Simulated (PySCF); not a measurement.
Simulated outer-valence photoelectron spectrum of `F/C=C/C1=NC1`. Method: EOM-IP-CCSD/aug-cc-pVDZ in PySCF, restricted Hartree–Fock reference, frozen core, non-relativistic, gas phase, PBE0-D3(BJ)/def2-SVP geometry.

Each root has a Gaussian of 0.6 eV full width with its one-hole share as area; cross sections and vibrations are left out, and the highest printed point is 100.

```tsv
ionisation energy (eV)	intensity
9.2	1
9.4	7
9.6	29
9.8	71
10.0	100
10.2	80
10.4	37
10.6	9
10.8	1
11.0	0
11.2	0
11.4	1
11.6	7
11.8	26
12.0	48
12.2	49
12.4	29
12.6	22
12.8	38
13.0	52
13.2	40
13.4	17
13.6	5
13.8	9
14.0	29
14.2	50
14.4	47
14.6	26
14.8	20
15.0	37
15.2	51
15.4	42
15.6	29
15.8	38
16.0	51
16.2	42
16.4	30
16.6	39
16.8	51
17.0	40
17.2	17
17.4	4
17.6	0
```

Task: Where are the maxima, and how many lines lie under the curve?

Result: 7 maxima, at 10.0, 12.1, 13.0, 14.3, 15.2, 16.0 and 16.8 eV, from 8 lines. At this width some lines have no maximum of their own.

Task: List the lines with their holes.

Result: 
```tsv
E (eV)	leading hole (HF orbital)	area	Koopmans (eV)
9.94	HOMO	0.96	10.11
10.10	HOMO-1	0.95	11.09
12.10	HOMO-2	0.94	12.68
13.01	HOMO-3	0.94	14.46
14.28	HOMO-4	0.95	16.05
15.21	HOMO-5	0.93	17.27
16.02	HOMO-6	0.91	17.36
16.82	HOMO-7	0.92	19.07
```

The widest gap, 2.00 eV, lies between 10.10 and 12.10 eV. Only orbitals with −ε under 21 eV, eight at most, were ionised, so the high end of the curve may lack lines.

Time: 11 min wall; peak memory 3.1 GiB. Hardware: Arm Neoverse V1, one thread, no GPU, shared host with 32 logical CPUs at a one-minute load of 9.5.

Conformer computed: `[F:1]/[CH:2]=[CH:3]/[C:4]1=[N:5][CH2:6]1`: C2–C3–C4–N5 180°.

One conformer stands for the species.
